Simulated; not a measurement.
We consider zinc-blende HgSe, described by BLYP (plane waves, PAW).

Input file:

Input:
```yaml
crystal:
  lattice:
    - [0.0, 3.1428667076, 3.1428667076]
    - [3.1428667076, 0.0, 3.1428667076]
    - [3.1428667076, 3.1428667076, 0.0]
  atoms:
    - { symbol: Hg, position: [0.0, 0.0, 0.0] }
    - { symbol: Se, position: [0.25, 0.25, 0.25] }
basis:
  ecutwfc: 520
  ecutrho_ratio: 4
  xc_grid: 2
kpoints:
  mp_grid: { grid: [10, 10, 10] }
hamiltonian:
  xc: blyp
  dispersion: none
  pseudopotentials: { kind: paw }
scf:
  occupations: { method: fermi_dirac, width: 0.01 }
  convergence: { dr2_threshold: 0.0000000002 }
output:
  forces: true
  stress: true
  eigenvalues: true
```

Question: How many irreducible k-points, plane waves at Γ does the program set up, and what pressure does the run end with?

Answer: 47 irreducible k-points, 1687 plane waves at Γ; P = 2.48 GPa, so the cell is compressed on average and its volume would grow at this level.

Excerpt of the program's output:

```
Crystal: 2 atoms, lattice volume = 62.088 Å³
Basis set: ecut = 520 eV, 1687 PW (Γ), exchange–correlation on 72×72×72 points (8 copies of the dense FFT grid, shifted against one another)
Bands: 22, of which v1, the nominal top of the filled ones, is band 18 counted from 1 (17 counted from 0)
Symmetry: 24 space group operations
Space group: F-43m (ITA 216), of the structure as read, at distance tolerance 4.0e-5 Å
k-points: 47 of 1000 (time reversal used)
Functional: x = b88, c = lyp
SCF iter   1: F=—  HF=-19321.481535 eV  |F-HF|=—  |Δ(HF+E_count)|=         —  Δρ=4.00e-3  dr2=5.96e-3
SCF iter   2: F=—  HF=-19321.481399 eV  |F-HF|=—  |Δ(HF+E_count)|=   1.36e-4  Δρ=1.51e-3  dr2=1.06e-3
  ...
SCF iter   7: F=—  HF=-19321.481254 eV  |F-HF|=—  |Δ(HF+E_count)|=   8.20e-9  Δρ=1.45e-6  dr2=5.19e-10
SCF iter   8: F=-19321.481254 eV  HF=-19321.481254 eV  |F-HF|=1.46e-11  |Δ(HF+E_count)|=  7.68e-10  Δρ=1.57e-7  dr2=1.11e-11
SCF 1 converged in 8 iterations: F = -19321.481254 eV  dr2 = 1.11e-11
SCF converged after 8 iterations
Free energy (F): -19321.481254 eV
Internal energy: -19321.481216 eV  (E = F + TS)
E sigma→0 (E₀):  -19321.481235 eV
Fermi energy:    7.664260 eV
--- Stress (GPa, compression-positive) ---
        2.477982       0.000000      -0.000000
        0.000000       2.477982       0.000000
        0.000000       0.000000       2.477982
  P = ⅓ Tr σ = 2.4780 GPa (24.780 kbar)
```

The cell is one volume of an energy–volume scan, off the minimum.

The PAW data were made under PBE.

Note: the cell's volume is over a tenth larger than the published one, and the pressure is still positive: BLYP overestimates the volume of this crystal.

The result took roughly 4 core-seconds.

The program is a quantum-chemistry and plane-wave code.
